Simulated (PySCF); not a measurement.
The dipole of `CCC(Cl)Cl` (1,1-dichloropropane) from its density and from atomic charges.

Coordinates (PBE0-D3(BJ)/def2-TZVP, Å) and charges (e) from the PBE0/pcSseg-2 density (PySCF):

```json
{"atom": "C1", "x": "-1.305", "y": "-0.170", "z": "-0.271", "Mulliken": "-0.0677", "IAO": "-0.4345", "Hirshfeld": "-0.1264", "ESP-fitted": "-0.3318"}
{"atom": "C2", "x": "-0.013", "y": "-0.339", "z": "0.508", "Mulliken": "-0.0916", "IAO": "-0.2645", "Hirshfeld": "-0.0901", "ESP-fitted": "+0.1822"}
{"atom": "C3", "x": "1.176", "y": "0.295", "z": "-0.175", "Mulliken": "+0.1216", "IAO": "-0.0873", "Hirshfeld": "+0.0240", "ESP-fitted": "-0.3503"}
{"atom": "Cl4", "x": "0.992", "y": "2.059", "z": "-0.307", "Mulliken": "-0.1356", "IAO": "-0.0821", "Hirshfeld": "-0.0372", "ESP-fitted": "-0.0529"}
{"atom": "Cl5", "x": "2.677", "y": "-0.096", "z": "0.690", "Mulliken": "-0.1286", "IAO": "-0.0797", "Hirshfeld": "-0.0475", "ESP-fitted": "-0.0734"}
{"atom": "H6", "x": "-2.118", "y": "-0.697", "z": "0.230", "Mulliken": "+0.0464", "IAO": "+0.1553", "Hirshfeld": "+0.0515", "ESP-fitted": "+0.0919"}
{"atom": "H7", "x": "-1.216", "y": "-0.579", "z": "-1.281", "Mulliken": "+0.0234", "IAO": "+0.1429", "Hirshfeld": "+0.0447", "ESP-fitted": "+0.0981"}
{"atom": "H8", "x": "-1.583", "y": "0.881", "z": "-0.357", "Mulliken": "+0.0367", "IAO": "+0.1552", "Hirshfeld": "+0.0365", "ESP-fitted": "+0.0937"}
{"atom": "H9", "x": "-0.100", "y": "0.085", "z": "1.511", "Mulliken": "+0.0561", "IAO": "+0.1574", "Hirshfeld": "+0.0445", "ESP-fitted": "+0.0562"}
{"atom": "H10", "x": "0.223", "y": "-1.400", "z": "0.627", "Mulliken": "+0.0470", "IAO": "+0.1575", "Hirshfeld": "+0.0474", "ESP-fitted": "+0.0340"}
{"atom": "H11", "x": "1.306", "y": "-0.068", "z": "-1.192", "Mulliken": "+0.0923", "IAO": "+0.1797", "Hirshfeld": "+0.0523", "ESP-fitted": "+0.2523"}
```

Q: Compute μ = Σ q r for each scheme (1 e·Å = 4.803 D) and compare with the dipole of the full density.

A: The full density gives (-1.70, -1.44, -0.52) D, 2.29 D in size; dipole vectors point from the negative to the positive end.

```csv
scheme,μx,μy,μz,size (D),share of the full size (%),angle to the full dipole (°)
Mulliken,-1.47,-1.29,-0.60,2.05,89,4
IAO,-1.54,-1.43,-0.53,2.17,95,3
Hirshfeld,-0.56,-0.52,-0.29,0.82,36,8
ESP-fitted,-1.74,-1.48,-0.59,2.36,103,2
```

Q: Which set comes closest?

A: Length of the difference vector: ESP-fitted 0.09 D, IAO 0.16 D, Mulliken 0.29 D, Hirshfeld 1.48 D. Closest: ESP-fitted. ESP charges are fitted to the potential around the molecule, whose slowest-falling term is the dipole's. The schemes that divide the density aren't constrained to reproduce the dipole.

Q: What is left for the Hirshfeld atoms' own dipoles?

A: The shares of the density sum to the whole, so what Σ q r misses lies in dipoles about the nuclei. The atomic dipoles sum to (-1.70, -1.44, -0.52) − (-0.56, -0.52, -0.29) = (-1.14, -0.92, -0.23) D, 1.48 D in size.

Q: With the origin at the mean of the coordinates, (0.004, -0.003, -0.002) Å, which are the largest single terms, by size, of the Hirshfeld dipole along the direction of the full one?

A: C1 -0.69, H6 +0.49, Cl5 +0.48, Cl4 +0.35, H7 +0.33 D; all 11 atoms together +0.81 D. The single terms depend on the origin, their sum doesn't.

Q: Give the size of the full dipole in other units.

A: 2.29 D = 0.901 au = 0.477 e·Å = 7.64 × 10⁻³⁰ C·m.

One conformer (not necessarily the lowest) at the PBE0-D3(BJ)/def2-TZVP geometry, without solvent, vibrations or thermal averaging.

The run behind these numbers computed NMR shieldings as well. On one thread, AMD EPYC 9R45 (x86_64), shared host with 192 logical CPUs at a one-minute load of 45, this took 18 s of wall time and 1.2 GiB of memory at its peak.

Conformer computed: `[CH3:1][CH2:2][CH:3]([Cl:4])[Cl:5]`: C1–C2–C3–Cl4 64°.
